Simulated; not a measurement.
**BCl2 (SMILES Cl[B]Cl) at UCAM-B3LYP/def2-TZVP**

Aim: the vertical ionisation energy of BCl2 at UCAM-B3LYP/def2-TZVP, from 2 runs. 

The calculation is run with an electronic-structure code.

40 further runs of the same task are left out: 40 set aside as unsound or not needed.

### 1 The system as given

The species is BCl2 (3 atoms), meant as a doublet with charge 0. SMILES: `Cl[B]Cl`. Geometry: relaxed at PBE0-D4/def2-TZVP.

Bond lengths: Cl1–B2 1.720 Å, B2–Cl3 1.720 Å. Angles: Cl1–B2–Cl3 125.4°.

### 2 A single-point energy at UCAM-B3LYP/def2-TZVP

File run.yaml:

```yaml
crystal:
  periodic: [false, false, false]
  atoms:
    - {symbol: Cl, position_ang: [0.371500, -1.525600, 0.030000]}
    - {symbol: B, position_ang: [-0.463900, -0.050300, -0.256900]}
    - {symbol: Cl, position_ang: [0.081500, 1.511100, 0.213700]}
basis:
  gaussian:
    orbitals: def2-TZVP
magnetization:
  spin_polarized: true
  initial_magnetization: 1
hamiltonian:
  xc: {name: CAM-B3LYP}
accuracy: high
output: {orbitals: {seedname: orbitals}}
```

Run with:

```bash
$ dft run run.yaml --threads 1 --pin off --max-ram 3480MiB --events-out events.jsonl --progress --plain --runs-dir runs
```

Output:

```text
Warning: RAYON_NUM_THREADS=1 ignored (pool sized by the plan → 1); use --threads N
Functional definition: CAM-B3LYP
  name "CAM-B3LYP"
  parameter alpha = 0.19
  parameter beta = 0.46
  parameter omega = 0.33/bohr
  parameter ac = 0.81
  exchange = (1 - alpha - beta)*b88_x + beta*b88_x_sr(omega) + alpha*exact_x + beta*exact_x_lr(omega)
  correlation = (1 - ac)*vwn5_c + ac*lyp_c
1585 factors; integrals over basis functions are off by at most 3.6e-9 eV
332 factors; integrals over basis functions are off by at most 1.7e-9 eV
mean field evaluation 1: about -25722.2035 eV, gradient 7.7e0 eV
mean field evaluation 2: about -25722.5816 eV, gradient 4.9e0 eV
mean field evaluation 4: about -25722.6919 eV, gradient 6.7e-1 eV
mean field evaluation 8: about -25722.7885 eV, gradient 6.0e-2 eV
mean field evaluation 16: about -25722.7885 eV, gradient 2.0e-5 eV
mean field -25722.78852872 eV, -945.2950428982 hartree, gradient 4.4e-8 eV, S^2 0.752681; 0 other end points of the search recorded, 0 dependent functions left out
reference -25722.78854326 eV, -945.2950434325 hartree; 20, 19 occupied and 85, 86 virtual orbitals, 1585 factors
Total energy: -25722.78854326 eV, -945.2950434325 hartree
```

Run time: 12 s. Hardware: 1 thread of Arm Neoverse V1, shared host; peak memory 0.41 GiB.

### 3 The singlet cation at the same level

File molecule.yaml:

```yaml
crystal:
  periodic: [false, false, false]
  atoms:
    - {symbol: Cl, position_ang: [0.371500, -1.525600, 0.030000]}
    - {symbol: B, position_ang: [-0.463900, -0.050300, -0.256900]}
    - {symbol: Cl, position_ang: [0.081500, 1.511100, 0.213700]}
basis:
  gaussian: {orbitals: def2-TZVP}
total_charge: 1
magnetization: {spin_polarized: false, initial_magnetization: 0}
hamiltonian: {xc: {name: CAM-B3LYP}}
accuracy: high
output: {orbitals: {seedname: orbitals}}
```

Run with:

```bash
$ dft run molecule.yaml --threads 1 --pin off --max-ram 3480MiB --events-out events.jsonl --progress --plain --runs-dir runs
```

Output:

```text
Warning: RAYON_NUM_THREADS=1 ignored (pool sized by the plan → 1); use --threads N
[... 8 set-up lines as earlier in the session ...]
1585 factors; integrals over basis functions are off by at most 3.6e-9 eV
332 factors; integrals over basis functions are off by at most 1.7e-9 eV
mean field evaluation 1: about -25711.7789 eV, gradient 2.9e1 eV
mean field evaluation 2: about -25711.3317 eV, gradient 3.4e1 eV
mean field evaluation 4: about -25713.7703 eV, gradient 1.0e0 eV
mean field evaluation 8: about -25713.8789 eV, gradient 7.0e-2 eV
mean field evaluation 16: about -25713.8789 eV, gradient 2.2e-5 eV
mean field -25713.87890432 eV, -944.9676202407 hartree, gradient 9.7e-8 eV, S^2 0.000000; 0 other end points of the search recorded, 0 dependent functions left out
reference -25713.87891961 eV, -944.9676208025 hartree; 19, 19 occupied and 86, 86 virtual orbitals, 1585 factors
Total energy: -25713.87891961 eV, -944.9676208025 hartree
```

Wall time 6.6 s (1 thread of Arm Neoverse V1, shared host); peak memory 0.3 GiB.

### 4 Summary of results

At UCAM-B3LYP/def2-TZVP:

| quantity | value |
| --- | --- |
| doublet BCl2: total energy | -945.29504 Eh |
| doublet BCl2: HOMO energy (highest over α and β) | -7.73 eV |
| doublet BCl2: LUMO energy (lowest over α and β) | -1.18 eV |
| doublet BCl2: ⟨S²⟩ | 0.753 |
| singlet cation: total energy | -944.96762 Eh |
| singlet cation: HOMO energy | -17.61 eV |
| singlet cation: LUMO energy | -9.90 eV |
| singlet cation: HOMO–LUMO gap | 7.70 eV |
| vertical ionisation energy (to the singlet cation) | 8.910 eV |

The vertical ionisation energy comes to 8.91 eV (860 kJ/mol). Only the singlet of the ionised species was computed; a triplet could lie lower.
